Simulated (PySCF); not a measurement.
Numbering as in the mapped SMILES `[N:1]#[C:2][CH2:3][C:4]([NH2:5])=[S:6]`. Hydrogens are named by the atom that carries them. Ha(N5) is cis to the C=O or C=S heteroatom; Hb(N5) is trans to the C=O or C=S heteroatom.

Geometry: PBE0-D3(BJ)/def2-SVP; GIAO shifts from PySCF 2.14.0 with density-fitted response routines, gas phase, non-relativistic, averaged over equivalent atoms.

At PBE0/pcSseg-1 (129 basis functions, 20 s wall time (17 s CPU) on 1 thread of an x86-64 server CPU, shared host):
```tsv
atoms	δ (ppm)
N1	316.8
N5	155.9
C4	196.0
C2	120.2
C3	32.8
S6	310.5
Hb(N5)	7.04
Ha(N5)	6.44
H(C3)	3.46
```

Scale: 15N (σ = 265.67 ppm) against NH3; 13C (σ = 184.41 ppm) and 1H (σ = 31.27 ppm) against TMS; 33S (σ = 495.66 ppm) vs CS2 (reference shieldings calculated alike).

Question: What do these become at PBE0/pcSseg-2?

Answer: 
| atoms | δ at PBE0/pcSseg-2 | change |
| --- | --- | --- |
| N1 | 312.8 | -4.0 |
| N5 | 154.3 | -1.6 |
| C4 | 204.1 | +8.1 |
| C2 | 124.0 | +3.8 |
| C3 | 34.3 | +1.5 |
| S6 | 314.6 | +4.1 |
| Hb(N5) | 7.39 | +0.35 |
| Ha(N5) | 6.84 | +0.40 |
| H(C3) | 3.78 | +0.32 |

δ = σ(ref) − σ, references computed at the same level: NH3 for 15N (261.69 ppm); 13C (184.13 ppm), 1H (31.25 ppm) against TMS; 33S (502.94 ppm) against CS2.

The largest change is at C4 (thiocarbonyl carbon). Cost: 279 basis functions, 2.4 min wall time (83 s CPU) on 1 thread of an x86-64 server CPU, shared host. The order of the carbon signals is the same at both levels.

Experimental scales use liquid or dissolved standards, which lie at an offset from isolated NH3 (liquid NH3: subtract about 20 ppm). Unscaled 15N shifts of sp2 nitrogen come out 20 to 40 ppm too high even then.
